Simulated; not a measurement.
Input:

Input:
```yaml
crystal:
  periodic: [false, false, false]
  atoms:
    - {symbol: O, position_ang: [0.36963845, 0.69252623, -1.55316292]}
    - {symbol: C, position_ang: [0.12783134, 0.25596502, -0.54776687]}
    - {symbol: S, position_ang: [-0.19364496, -0.48553451, 0.89295304]}
    - {symbol: H, position_ang: [-0.62577635, 0.69255211, 1.42465592]}
basis:
  gaussian:
    orbitals: def2-TZVPD
hamiltonian:
  xc: {name: wB97X-V}
total_charge: 1
output: {forces: true}
```

Predict the final energy.

-511.74486 Eh (wB97X-V/def2-TZVPD). The basis has 132 functions.

It need not be the lowest isomer of its formula.
